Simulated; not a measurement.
A nudged elastic band was laid between two geometries of ClH2MgN (5 atoms, charge 0, multiplicity 1).

Theory: RKS PBE-D4/STO-3G.

```
movable images  : 9
climbing image  : yes
spring          : 5.0 eV/Å²
optimiser       : quadratic models (default)
start path      : IDPP
force threshold : 0.05 eV/Å
iteration limit : 60
end points      : relaxed
```

Image 0:

```xyz
5
Properties=species:S:1:pos:R:3
N -0.926 0.475 -0.208
Mg 0.540 -0.527 0.412
Cl 2.027 -1.745 1.307
H -0.571 1.484 -0.301
H -1.020 0.239 -1.251
```

Image 10:

```xyz
5
Properties=species:S:1:pos:R:3
N -0.241 0.675 -0.794
Mg 0.517 -0.533 0.432
Cl 1.601 -1.869 1.671
H -0.689 1.450 -0.200
H -1.138 0.205 -1.150
```

(1) What changes between the two ends?

(2) Give the energies along the band, and the barrier.

(3) What is the geometry of the highest image?

(4) What are the harmonic wavenumbers there?

Answers

(1) No bond is made or broken. The height of N1 over the plane of its neighbours goes from 0.53 to -0.53 Å. The two ends are copies of one structure, up to a mirror image or an exchange of like atoms.

(2) The run converged. The highest image is number 5 of 0 to 10, 0.109 eV above the ends, which have the same energy within 2 meV. A vibrational analysis at the climbing image gives one clearly imaginary mode, 297i cm⁻¹: a first-order saddle point. Limits of this set-up: minimal basis.

```csv
image,path coordinate (Å),energy (eV),height of N1 over the plane of its neighbours (Å)
0,0.00,0.000,0.53
1,0.11,0.007,0.48
2,0.23,0.035,0.38
3,0.34,0.073,0.26
4,0.46,0.100,0.13
5,0.57,0.109,0.00
6,0.69,0.100,-0.13
7,0.80,0.073,-0.26
8,0.92,0.035,-0.38
9,1.03,0.007,-0.48
10,1.15,0.000,-0.53
```

(3) 
```xyz
5
Properties=species:S:1:pos:R:3
N -0.480 0.544 -0.509
Mg 0.506 -0.581 0.499
Cl 1.664 -1.901 1.682
H -0.590 1.573 -0.368
H -1.052 0.292 -1.346
```

(4) 297i, 124, 140, 489, 669, 947, 1780, 3552, 3731 cm⁻¹.

The run took 17 s on 1 thread of Intel(R) Xeon(R) 6975P-C (Granite Rapids) (shared host), peak memory 0.09 GiB.
